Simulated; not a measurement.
**Anti-La2O3-type Mg₃Sb₂**

Level of theory: LDA (PAW).

Settings: plane-wave cutoff 520 eV, 12×12×6 k mesh (along the axes of the cell as run), perturbation theory, force constants from a 6×6×2 q mesh, scalar-relativistic PAW data made under PBE.

Cell: relaxed at this level.

```yaml
zero_point_energy: 0.029 eV/atom
```

Spin–orbit coupling is not included.

Cost on a shared machine: around 5 core-hours (rough).

The program is an electronic-structure code.
